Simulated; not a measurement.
CHO (SMILES [CH-]=O), charge -1, singlet, at the geometry of the source list (a gas-phase anion, which may not be bound at this level); PBE0/cc-pVTZ.

The input:
Input:
```yaml
crystal:
  periodic: [false, false, false]
  atoms:
    - {symbol: O, position_ang: [0.00000000, 0.31146300, 1.00926000]}
    - {symbol: C, position_ang: [0.00000000, 0.31146300, -0.21085500]}
    - {symbol: H, position_ang: [0.00000000, -0.62292700, -0.79840500]}
basis:
  gaussian:
    orbitals: cc-pVTZ
hamiltonian:
  xc: pbe0
total_charge: -1
accuracy: high
```

It wrote (shortened):

```
Functional definition: PBE0
1178 factors; integrals over basis functions are off by at most 3.5e-9 eV
mean field evaluation 1: about -3092.9526 eV, gradient 3.2e1 eV
mean field evaluation 2: about -3089.1129 eV, gradient 6.1e1 eV
mean field evaluation 4: about -3095.0771 eV, gradient 6.5e-1 eV
mean field evaluation 8: about -3095.0753 eV, gradient 2.8e-2 eV
mean field evaluation 16: about -3095.0753 eV, gradient 1.3e-6 eV
mean field -3095.07525479 eV, -113.7419176962 hartree, gradient 2.9e-8 eV, S^2 0.000000; 0 other end points of the search recorded, 0 dependent functions left out
reference -3095.07525635 eV, -113.7419177535 hartree; 8, 8 occupied and 66, 66 virtual orbitals, 1178 factors
Total energy: -3095.07525635 eV, -113.7419177535 hartree
```
